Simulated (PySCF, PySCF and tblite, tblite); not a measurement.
# C4H7O−: a scan of pyramidal angle, part 2 of 4

PySCF and tblite. Atoms count from 0.

## Step 9: Shieldings, coordinate held at -38.1: CAM-B3LYP/pcSseg-1

Job settings and geometry (Å):

```
{"job": {"kind": "nmr", "xc": "CAM-B3LYP", "basis": "pcSseg-1", "every": 1, "pop": false}, "charge": -1, "multiplicity": 1}
C     -1.507521    -0.083857     0.260699
C     -0.185418     0.460463    -0.293415
C      0.931742    -0.576019    -0.406742
C      1.555129     0.190106     0.757813
O      0.484343     1.291914     0.617357
H     -1.307821    -0.602778     1.194924
H     -1.961535    -0.776665    -0.450522
H     -2.201899     0.734562     0.455446
H     -0.414225     1.002584    -1.241465
H      0.636222    -1.613034    -0.184743
H      1.399532    -0.582239    -1.422182
H      2.604343     0.569708     0.662300
```

The program printed:

```text
coarse grid: 9776 points
cycle   1  E = -231.4065482129  dE =  6.501e-01  |g| = 7.636e-01  |ddm| = 2.980e+00
cycle   2  E = -231.3366165237  dE =  6.993e-02  |g| = 1.036e+00  |ddm| = 2.614e+00
cycle   3  E = -231.5379843761  dE = -2.014e-01  |g| = 1.050e-01  |ddm| = 1.656e+00
cycle   4  E = -231.5398991628  dE = -1.915e-03  |g| = 4.853e-02  |ddm| = 1.173e-01
cycle   5  E = -231.5404606012  dE = -5.614e-04  |g| = 8.339e-03  |ddm| = 7.000e-02
cycle   6  E = -231.5404892138  dE = -2.861e-05  |g| = 3.161e-03  |ddm| = 2.874e-02
cycle   7  E = -231.5404943315  dE = -5.118e-06  |g| = 1.119e-03  |ddm| = 1.227e-02
final grid: 93648 points
cycle   8  E = -231.5946268725  dE = -2.125e-05  |g| = 4.042e-03  |ddm| = 1.275e-02
cycle   9  E = -231.5946261008  dE =  7.716e-07  |g| = 4.761e-03  |ddm| = 7.013e-03
cycle  10  E = -231.5946305465  dE = -4.446e-06  |g| = 6.031e-04  |ddm| = 3.476e-03
cycle  11  E = -231.5946306206  dE = -7.412e-08  |g| = 1.604e-04  |ddm| = 7.332e-04
cycle  12  E = -231.5946306348  dE = -1.421e-08  |g| = 3.947e-05  |ddm| = 7.656e-04
cycle  13  E = -231.5946306368  dE = -2.041e-09  |g| = 2.084e-05  |ddm| = 3.296e-04
cycle  14  E = -231.5946306374  dE = -5.107e-10  |g| = 7.692e-06  |ddm| = 2.056e-04
converged SCF energy = -231.5946306374

GIAO shielding tensors (ppm)
atom      isotropic    diamagn.    paramagn.     s11        s22        s33       span
  0 C      153.115     247.327     -94.212    134.940    147.116    177.289     42.350
  1 C      102.361     239.259    -136.898     77.147     81.926    148.010     70.864
  2 C      135.099     245.190    -110.091    111.118    142.218    151.961     40.843
  3 C       51.518     245.361    -193.843   -100.775     73.271    182.057    282.833
  4 O      321.181     399.116     -77.934    220.689    270.487    472.368    251.679
  5 H       29.377      30.355      -0.977     26.311     28.325     33.496      7.186
  6 H       31.349      30.822       0.526     28.557     29.521     35.968      7.411
  7 H       30.888      30.161       0.727     28.177     29.057     35.429      7.252
  8 H       26.550      30.305      -3.755     23.221     25.994     30.436      7.215
  9 H       28.231      30.940      -2.709     24.329     28.597     31.768      7.438
 10 H       27.264      29.712      -2.448     22.817     27.867     31.107      8.289
 11 H       25.032      31.748      -6.716     14.677     25.614     34.806     20.130
```

Wall time 10 s (1 thread of Arm Neoverse V1, shared host); peak memory 0.56 GiB.

Key values: HOMO 1.19 eV, LUMO 6.69 eV.

## Step 10: Shieldings, coordinate held at 47.8: CAM-B3LYP/pcSseg-1

Job settings and geometry (Å):

```
{"job": {"kind": "nmr", "xc": "CAM-B3LYP", "basis": "pcSseg-1", "every": 1, "pop": false}, "charge": -1, "multiplicity": 1}
C     -1.415828    -0.092414     0.332033
C     -0.177818     0.481493    -0.375243
C      0.973787    -0.492777    -0.548427
C      1.813989     0.511754     0.315211
O      0.529355     1.394376     0.406251
H     -1.110759    -0.575335     1.259250
H     -1.911572    -0.826297    -0.307254
H     -2.119302     0.705452     0.574339
H     -0.527327     0.948469    -1.328411
H      0.762707    -1.503079    -0.157654
H      1.321293    -0.602084    -1.586115
H      1.879570     0.051754     1.354775
```

The program printed:

```text
coarse grid: 9776 points
cycle   1  E = -231.4149028618  dE =  6.006e-01  |g| = 7.667e-01  |ddm| = 2.947e+00
cycle   2  E = -231.3279238879  dE =  8.698e-02  |g| = 1.074e+00  |ddm| = 2.691e+00
cycle   3  E = -231.5446514907  dE = -2.167e-01  |g| = 1.083e-01  |ddm| = 1.801e+00
cycle   4  E = -231.5467836112  dE = -2.132e-03  |g| = 4.617e-02  |ddm| = 1.172e-01
cycle   5  E = -231.5473139022  dE = -5.303e-04  |g| = 8.084e-03  |ddm| = 6.302e-02
cycle   6  E = -231.5473410783  dE = -2.718e-05  |g| = 3.033e-03  |ddm| = 2.750e-02
cycle   7  E = -231.5473456854  dE = -4.607e-06  |g| = 1.059e-03  |ddm| = 1.092e-02
final grid: 93648 points
cycle   8  E = -231.6015708133  dE = -2.122e-05  |g| = 4.011e-03  |ddm| = 1.546e-02
cycle   9  E = -231.6015700505  dE =  7.628e-07  |g| = 4.736e-03  |ddm| = 6.764e-03
cycle  10  E = -231.6015743978  dE = -4.347e-06  |g| = 6.240e-04  |ddm| = 3.452e-03
cycle  11  E = -231.6015744746  dE = -7.681e-08  |g| = 1.510e-04  |ddm| = 7.855e-04
cycle  12  E = -231.6015744865  dE = -1.196e-08  |g| = 3.487e-05  |ddm| = 6.727e-04
cycle  13  E = -231.6015744878  dE = -1.277e-09  |g| = 1.855e-05  |ddm| = 2.434e-04
cycle  14  E = -231.6015744881  dE = -3.054e-10  |g| = 5.832e-06  |ddm| = 1.382e-04
converged SCF energy = -231.6015744881

GIAO shielding tensors (ppm)
atom      isotropic    diamagn.    paramagn.     s11        s22        s33       span
  0 C      155.186     247.754     -92.568    134.891    150.845    179.823     44.932
  1 C      101.814     239.281    -137.467     75.190     80.853    149.397     74.207
  2 C      140.043     246.857    -106.814    120.153    136.196    163.781     43.628
  3 C       50.585     248.168    -197.583    -78.577     64.832    165.499    244.076
  4 O      303.276     399.589     -96.314    236.326    257.225    416.275    179.950
  5 H       30.204      31.374      -1.170     27.702     29.178     33.732      6.030
  6 H       31.656      31.037       0.619     28.962     29.580     36.427      7.465
  7 H       30.959      30.433       0.526     27.977     28.886     36.014      8.037
  8 H       26.450      30.257      -3.808     23.159     26.778     29.412      6.253
  9 H       29.116      31.569      -2.453     25.844     29.921     31.584      5.740
 10 H       28.537      30.540      -2.003     24.741     29.064     31.805      7.064
 11 H       25.285      31.952      -6.667     16.648     26.147     33.059     16.411
```

Wall time 11 s (1 thread of Arm Neoverse V1, shared host); peak memory 0.68 GiB.

This run: HOMO 0.56 eV, LUMO 6.59 eV.

## Step 11: Shieldings, coordinate held at 21: CAM-B3LYP/pcSseg-1

Job settings and geometry (Å):

```
{"job": {"kind": "nmr", "xc": "CAM-B3LYP", "basis": "pcSseg-1", "every": 1, "pop": false}, "charge": -1, "multiplicity": 1}
C     -1.507414    -0.101045     0.256745
C     -0.199163     0.474808    -0.288091
C      0.951325    -0.520181    -0.464139
C      1.712462     0.449261     0.347390
O      0.469687     1.297572     0.640128
H     -1.308018    -0.632107     1.186004
H     -1.945476    -0.794386    -0.463810
H     -2.221056     0.698755     0.460641
H     -0.431940     1.039633    -1.217202
H      0.651965    -1.566230    -0.080516
H      1.293728    -0.699408    -1.506508
H      2.550124     0.366814     1.031574
```

The program printed:

```text
coarse grid: 9776 points
cycle   1  E = -231.3911923766  dE =  7.173e-01  |g| = 7.524e-01  |ddm| = 3.030e+00
cycle   2  E = -231.2832536796  dE =  1.079e-01  |g| = 1.091e+00  |ddm| = 3.587e+00
cycle   3  E = -231.5215825477  dE = -2.383e-01  |g| = 1.109e-01  |ddm| = 2.567e+00
cycle   4  E = -231.5237503769  dE = -2.168e-03  |g| = 4.923e-02  |ddm| = 1.203e-01
cycle   5  E = -231.5243590229  dE = -6.086e-04  |g| = 1.063e-02  |ddm| = 7.976e-02
cycle   6  E = -231.5244038788  dE = -4.486e-05  |g| = 4.506e-03  |ddm| = 4.210e-02
cycle   7  E = -231.5244148500  dE = -1.097e-05  |g| = 1.339e-03  |ddm| = 1.919e-02
cycle   8  E = -231.5244186991  dE = -3.849e-06  |g| = 4.413e-04  |ddm| = 2.014e-02
final grid: 93648 points
cycle   9  E = -231.5781279448  dE = -1.980e-05  |g| = 3.999e-03  |ddm| = 1.294e-02
cycle  10  E = -231.5781269499  dE =  9.950e-07  |g| = 4.838e-03  |ddm| = 8.137e-03
cycle  11  E = -231.5781315664  dE = -4.617e-06  |g| = 5.640e-04  |ddm| = 3.653e-03
cycle  12  E = -231.5781316367  dE = -7.031e-08  |g| = 1.497e-04  |ddm| = 8.969e-04
cycle  13  E = -231.5781316549  dE = -1.815e-08  |g| = 4.956e-05  |ddm| = 1.044e-03
cycle  14  E = -231.5781316587  dE = -3.812e-09  |g| = 2.450e-05  |ddm| = 4.852e-04
cycle  15  E = -231.5781316601  dE = -1.416e-09  |g| = 9.977e-06  |ddm| = 4.206e-04
cycle  16  E = -231.5781316602  dE = -1.201e-10  |g| = 2.213e-06  |ddm| = 1.241e-04
converged SCF energy = -231.5781316602

GIAO shielding tensors (ppm)
atom      isotropic    diamagn.    paramagn.     s11        s22        s33       span
  0 C      153.767     246.675     -92.908    140.314    141.155    179.833     39.519
  1 C      105.988     239.381    -133.392     82.378     87.740    147.847     65.469
  2 C      128.644     243.759    -115.115    109.776    132.794    143.362     33.586
  3 C       85.658     249.727    -164.069    -63.780     79.670    241.084    304.865
  4 O      311.078     398.211     -87.133    193.538    219.114    520.583    327.045
  5 H       30.694      30.511       0.183     28.445     29.192     34.445      6.001
  6 H       31.588      30.369       1.219     28.313     29.875     36.577      8.264
  7 H       30.820      29.959       0.861     27.742     28.913     35.804      8.062
  8 H       26.927      29.760      -2.833     23.517     26.952     30.314      6.797
  9 H       26.068      28.586      -2.518     21.481     25.802     30.922      9.440
 10 H       26.364      29.048      -2.684     19.618     27.779     31.693     12.075
 11 H       24.975      33.508      -8.534     14.602     25.941     34.381     19.779
```

Run time: 11 s. Hardware: 1 thread of Arm Neoverse V1, shared host; peak memory 0.56 GiB.

In short: HOMO 1.65 eV, LUMO 6.73 eV.

## Step 12: Shieldings, coordinate held at -21: CAM-B3LYP/pcSseg-1

Job settings and geometry (Å):

```
{"job": {"kind": "nmr", "xc": "CAM-B3LYP", "basis": "pcSseg-1", "every": 1, "pop": false}, "charge": -1, "multiplicity": 1}
C     -1.491830    -0.083902     0.279058
C     -0.200189     0.468918    -0.329265
C      0.938896    -0.548928    -0.437758
C      1.549662     0.250367     0.640491
O      0.479089     1.343720     0.542745
H     -1.248325    -0.584866     1.212659
H     -1.958854    -0.795356    -0.404482
H     -2.192631     0.726206     0.485904
H     -0.458351     0.978972    -1.283542
H      0.675957    -1.604086    -0.207058
H      1.359712    -0.592169    -1.513190
H      2.570460     0.445988     0.948858
```

The program printed:

```text
coarse grid: 9776 points
cycle   1  E = -231.3907327314  dE =  7.183e-01  |g| = 7.544e-01  |ddm| = 3.030e+00
cycle   2  E = -231.3241985406  dE =  6.653e-02  |g| = 1.015e+00  |ddm| = 2.959e+00
cycle   3  E = -231.5218111317  dE = -1.976e-01  |g| = 9.816e-02  |ddm| = 1.883e+00
cycle   4  E = -231.5233846732  dE = -1.574e-03  |g| = 4.947e-02  |ddm| = 1.175e-01
cycle   5  E = -231.5239459974  dE = -5.613e-04  |g| = 9.015e-03  |ddm| = 7.192e-02
cycle   6  E = -231.5239716683  dE = -2.567e-05  |g| = 3.409e-03  |ddm| = 2.765e-02
cycle   7  E = -231.5239763750  dE = -4.707e-06  |g| = 9.019e-04  |ddm| = 1.115e-02
final grid: 93648 points
cycle   8  E = -231.5778463403  dE = -2.142e-05  |g| = 3.923e-03  |ddm| = 1.456e-02
cycle   9  E = -231.5778456825  dE =  6.578e-07  |g| = 4.615e-03  |ddm| = 8.089e-03
cycle  10  E = -231.5778499178  dE = -4.235e-06  |g| = 5.700e-04  |ddm| = 3.485e-03
cycle  11  E = -231.5778499896  dE = -7.182e-08  |g| = 1.760e-04  |ddm| = 8.747e-04
cycle  12  E = -231.5778500086  dE = -1.906e-08  |g| = 4.452e-05  |ddm| = 1.112e-03
cycle  13  E = -231.5778500118  dE = -3.203e-09  |g| = 2.603e-05  |ddm| = 4.998e-04
cycle  14  E = -231.5778500126  dE = -7.277e-10  |g| = 8.600e-06  |ddm| = 2.926e-04
converged SCF energy = -231.5778500126

GIAO shielding tensors (ppm)
atom      isotropic    diamagn.    paramagn.     s11        s22        s33       span
  0 C      155.318     246.968     -91.650    136.117    150.768    179.069     42.952
  1 C      104.354     239.325    -134.971     80.381     84.953    147.730     67.349
  2 C      127.373     243.722    -116.349    107.065    127.577    147.475     40.410
  3 C       77.093     247.981    -170.888    -82.226     74.947    238.556    320.782
  4 O      335.085     398.386     -63.301    193.792    264.592    546.872    353.080
  5 H       29.257      30.124      -0.867     25.664     28.173     33.935      8.271
  6 H       31.459      30.584       0.876     28.521     29.586     36.271      7.751
  7 H       31.053      29.992       1.062     28.168     29.349     35.643      7.475
  8 H       27.231      29.971      -2.741     22.820     28.024     30.848      8.028
  9 H       26.678      30.066      -3.388     21.004     27.685     31.346     10.342
 10 H       25.471      27.479      -2.009     19.764     25.407     31.241     11.477
 11 H       24.236      32.702      -8.466     12.661     25.672     34.375     21.714
```

Run time: 10 s. Hardware: 1 thread of Arm Neoverse V1, shared host; peak memory 0.56 GiB.

In short: HOMO 1.64 eV, LUMO 6.74 eV.

## Step 13: Shieldings, coordinate held at -48: CAM-B3LYP/pcSseg-1

Job settings and geometry (Å):

```
{"job": {"kind": "nmr", "xc": "CAM-B3LYP", "basis": "pcSseg-1", "every": 1, "pop": false}, "charge": -1, "multiplicity": 1}
C     -1.540147    -0.082552     0.199224
C     -0.143941     0.435645    -0.171116
C      0.939017    -0.615417    -0.328720
C      1.730045     0.191744     0.761615
O      0.485360     1.127705     0.863515
H     -1.465309    -0.702887     1.090512
H     -1.951870    -0.675582    -0.620025
H     -2.211854     0.750634     0.410571
H     -0.257428     1.081537    -1.078233
H      0.627032    -1.615744     0.005370
H      1.342840    -0.711601    -1.350399
H      2.478189     0.831813     0.187977
```

The program printed:

```text
coarse grid: 9776 points
cycle   1  E = -231.4146021310  dE =  6.022e-01  |g| = 7.674e-01  |ddm| = 2.946e+00
cycle   2  E = -231.3276398114  dE =  8.696e-02  |g| = 1.078e+00  |ddm| = 2.511e+00
cycle   3  E = -231.5446664886  dE = -2.170e-01  |g| = 1.085e-01  |ddm| = 1.623e+00
cycle   4  E = -231.5467757847  dE = -2.109e-03  |g| = 4.724e-02  |ddm| = 1.145e-01
cycle   5  E = -231.5473204829  dE = -5.447e-04  |g| = 7.847e-03  |ddm| = 6.240e-02
cycle   6  E = -231.5473452145  dE = -2.473e-05  |g| = 2.782e-03  |ddm| = 2.372e-02
cycle   7  E = -231.5473491726  dE = -3.958e-06  |g| = 1.064e-03  |ddm| = 1.010e-02
final grid: 93648 points
cycle   8  E = -231.6016636648  dE = -2.081e-05  |g| = 4.187e-03  |ddm| = 1.420e-02
cycle   9  E = -231.6016625984  dE =  1.066e-06  |g| = 5.018e-03  |ddm| = 6.370e-03
cycle  10  E = -231.6016673977  dE = -4.799e-06  |g| = 6.386e-04  |ddm| = 3.656e-03
cycle  11  E = -231.6016674754  dE = -7.772e-08  |g| = 1.354e-04  |ddm| = 6.560e-04
cycle  12  E = -231.6016674845  dE = -9.148e-09  |g| = 3.297e-05  |ddm| = 5.656e-04
cycle  13  E = -231.6016674855  dE = -1.017e-09  |g| = 1.603e-05  |ddm| = 2.032e-04
cycle  14  E = -231.6016674858  dE = -2.896e-10  |g| = 6.029e-06  |ddm| = 1.325e-04
converged SCF energy = -231.6016674858

GIAO shielding tensors (ppm)
atom      isotropic    diamagn.    paramagn.     s11        s22        s33       span
  0 C      151.278     247.686     -96.408    135.946    137.793    180.095     44.148
  1 C       98.947     239.355    -140.408     71.559     78.883    146.398     74.839
  2 C      137.326     246.580    -109.254    113.184    138.914    159.880     46.696
  3 C       40.694     245.092    -204.398   -116.692     75.853    162.921    279.613
  4 O      290.753     399.546    -108.793    223.730    247.806    400.724    176.994
  5 H       30.251      30.906      -0.655     28.377     29.102     33.273      4.895
  6 H       31.244      31.002       0.242     28.576     29.107     36.049      7.472
  7 H       30.622      30.344       0.279     27.635     28.689     35.543      7.909
  8 H       25.915      30.603      -4.687     23.713     24.763     29.270      5.557
  9 H       29.080      31.403      -2.323     27.021     28.861     31.358      4.337
 10 H       28.697      31.024      -2.327     24.531     30.316     31.244      6.713
 11 H       24.647      31.313      -6.666     15.435     25.393     33.114     17.678
```

Run time: 10 s. Hardware: 1 thread of Arm Neoverse V1, shared host; peak memory 0.56 GiB.

Key values: HOMO 0.58 eV, LUMO 6.61 eV.

[end of part 2 of 4]
